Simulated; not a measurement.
BSiGeH⁺, quartet in cc-pVDZ: errors against UCCSDT(Q)

Geometry: that of the BSiGeH, triplet, kept fixed.

```yaml
atoms:
  - { symbol: B, position_ang: [0.0000, -1.4554, 0.5853] }
  - { symbol: Si, position_ang: [0.0000, 0.2594, 1.5238] }
  - { symbol: Ge, position_ang: [0.0000, 0.1104, -0.7180] }
  - { symbol: H, position_ang: [0.0000, 0.4282, 3.0075] }
```

Basis cc-pVDZ. Only valence electrons are correlated (noble-gas cores and the filled d shells of p-block atoms frozen), which leaves 11 electrons in 44 orbitals. Prefix R: restricted or restricted open-shell reference; prefix U: unrestricted. No spin–orbit coupling is included, and no scalar relativity.

Full CI isn't at hand for all of this; UCCSDT(Q) serves as the reference, and is uncertain by the last step of the cluster series or more. The frozen core follows each run's orbitals, which can shift R against U totals by a few meV for light atoms and by up to 0.1 eV past Ca.

```
UHF ⟨S²⟩                          : 3.810
T1 diagnostic (RCCSD)             : 0.0364
largest doubles amplitude (RCCSD) : 0.060
T1 diagnostic (UCCSD)             : 0.0293
```

```json
{"level": "UHF", "E − E(UCCSDT(Q)) (kJ/mol)": "615.7", "wall time": "–"}
{"level": "UMP2", "E − E(UCCSDT(Q)) (kJ/mol)": "138.7", "wall time": "–"}
{"level": "UCCSD", "E − E(UCCSDT(Q)) (kJ/mol)": "37.7", "wall time": "–"}
{"level": "UCCSD(T)", "E − E(UCCSDT(Q)) (kJ/mol)": "7.7", "wall time": "16 s"}
{"level": "UCCSDT", "E − E(UCCSDT(Q)) (kJ/mol)": "2.5", "wall time": "–"}
```

Run but not shown, since their state, orbitals or frozen core can't be matched to the reference's or they repeat it: RHF, RMP2, CISD, RCCSD, RCCSD(T), BCCD(T), RCCSDT, RCCSDT(Q).

Times hold each run's SCF and search for its determinant on a shared host, so for small cases they say little of a method's own cost; they ran on 1 thread of Intel Xeon Platinum 8488C.
